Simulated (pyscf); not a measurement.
Optimised with ωB97X-D3(BJ)/def2-SVP in PySCF.

**Question.** Estimate by transition-state theory the rate constant of HO–SiH₂–NH–InH₂ + hydrogen (H₂) → H₂N–SiH₂–OH + InH₃ (singlet surface; In–N, H–H broken, H–N, H–In formed) at 900 K, with ωB97M-D3(BJ)/def2-TZVP energies (ideal gas, 1 atm, RRHO with modes under 100 cm⁻¹ raised to 100, one conformer, R ln 2 for chiral ones without a mode under 150 cm⁻¹; no tunnelling).

**Answer.** The electronic barrier is 22.7 kcal/mol and the thermal terms add +26.3, so ΔG‡ = 48.9 kcal/mol. With k_BT/h = 1.88e+13 s⁻¹ and RT = 1.788 kcal/mol, and a volume of 1.23e-19 cm³ per molecule at 1 atm, k = 3.0e-18 cm³ molecule⁻¹ s⁻¹. Wigner's tunnelling factor for 1467i cm⁻¹ would be 1.23. A shift of 1 kcal/mol in the barrier changes k by a factor 1.7. On the reactant side the descent ends in an adduct that keeps the In–O contact within HO–SiH₂–NH–InH₂, 1.7 kcal/mol under the separated species and 25.2 kcal/mol under the saddle at ωB97X-D3(BJ)/def2-TZVP. On the product side the descent ends in an adduct with a In–N contact, 21.9 kcal/mol under the separated species and 37.7 kcal/mol under the saddle at ωB97X-D3(BJ)/def2-TZVP. What is counted as broken (In–N) persists as a longer contact in the product adduct; parting that adduct is a step of its own. At the saddle there is also a short H–In contact that neither side keeps. HO–SiH₂–NH–InH₂ is closed to a four-membered ring by a dative In–O contact; In and Si are merely close across the ring. One saddle was located; it need not be the lowest between these sides. Elements past Kr carry the def2 core potentials, without spin-orbit coupling.
